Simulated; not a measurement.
We consider fcc Al, described by LDA (plane waves, PAW).

Run with plane-wave cutoff 520 eV, 28×28×28 k mesh, Fermi–Dirac smearing of a width set by the program, scalar-relativistic PAW data made under PBE.

Computed at the level's own relaxed cell.

Hill averages of the elastic tensor: K = 84.4 GPa, G = 26.9 GPa. Volume 15.788 Å³/atom, mean atomic mass 26.982 u.

Problem. Work out the density, the sound velocities of a polycrystal and the elastic Debye temperature, and Pugh's ratio at this level.

Solution. ρ = 1.66054 × 26.982/15.788 = 2.838 g/cm³. v_l = √[(K + 4G/3)/ρ] = 6.510 km/s and v_t = √(G/ρ) = 3.079 km/s. The mean follows from 3/v_m³ = 1/v_l³ + 2/v_t³: v_m = 3.465 km/s. Θ_D = (ħ/k_B) v_m (6π²/V)^(1/3) = 76.38 K Å s/km × 3.465 × 1.5537 Å⁻¹ = 411 K, counting all atoms of the cell. K/G = 3.14, to be set beside Pugh's rough bound of 1.75 between brittle and ductile metals.
